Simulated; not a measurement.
The volume per atom in a series of structures.

Cell A: BaTiH3 (cubic perovskite, Pm-3m), 5 atoms in the cell; this is a structure built by hand that this text hasn't matched to a measured one; spin state with PBE: run without spin, k-point mesh 8×8×8 on the run's own vectors.
```xyz
5
Lattice="4.0760 0.0000 0.0000 0.0000 4.0760 0.0000 0.0000 0.0000 4.0760" Properties=species:S:1:pos:R:3 pbc="T T T"
Ba     2.0380     2.0380     2.0380
Ti     0.0000     0.0000     0.0000
H      2.0380     0.0000     0.0000
H      0.0000     2.0380     0.0000
H      0.0000     0.0000     2.0380
```

Cell B: Ba2Ti2(NF)3 (P-4m2), 10 atoms in the cell; this is a structure built by hand that this text hasn't matched to a measured one; spin state with PBE: run without spin, k-point mesh 8×8×4 on the run's own vectors.
```yaml
crystal:
  lattice:
    - [4.07025, 0.00000, 0.00000]
    - [0.00000, 4.07025, 0.00000]
    - [0.00000, 0.00000, 8.53639]
  atoms:
    - { symbol: Ba, position: [0.50000, 0.50000, 0.00000] }
    - { symbol: Ti, position: [0.00000, 0.00000, 0.72133] }
    - { symbol: F, position: [0.50000, 0.00000, 0.76477] }
    - { symbol: N, position: [0.00000, 0.50000, 0.74853] }
    - { symbol: F, position: [0.00000, 0.00000, 0.00000] }
    - { symbol: Ba, position: [0.50000, 0.50000, 0.50000] }
    - { symbol: Ti, position: [0.00000, 0.00000, 0.27867] }
    - { symbol: N, position: [0.50000, 0.00000, 0.25147] }
    - { symbol: F, position: [0.00000, 0.50000, 0.23523] }
    - { symbol: N, position: [0.00000, 0.00000, 0.50000] }
```

Cell C: BaTiS3 (cubic perovskite, Pm-3m), 5 atoms in the cell; this is a structure built by hand that this text hasn't matched to a measured one; metallic (partly filled levels) with PBE; spin state with PBE: run without spin, k-point mesh 8×8×8 on the run's own vectors.
```xyz
5
Lattice="4.8286 0.0000 0.0000 0.0000 4.8286 0.0000 0.0000 0.0000 4.8286" Properties=species:S:1:pos:R:3 pbc="T T T"
Ba     2.4143     2.4143     2.4143
Ti     0.0000     0.0000     0.0000
S      2.4143     0.0000     0.0000
S      0.0000     2.4143     0.0000
S      0.0000     0.0000     2.4143
```

Computed with an electronic-structure code (plane waves, PAW), the program's default PAW set. Each column's cells are at rest at that level. No structure search was made; lower ones may exist. The meshes named are those of the closing points.

Values (Å³):

```
cell    PBE  r2SCAN (own geometry)
----  -----  ---------------------
A     13.54                  13.50
B     14.14                  13.82
C     22.52                  22.38
```

With PBE the value is lowest for A and highest for C. With r2SCAN (own geometry) the value is lowest for A and highest for C.

The program is a quantum-chemistry and plane-wave code.
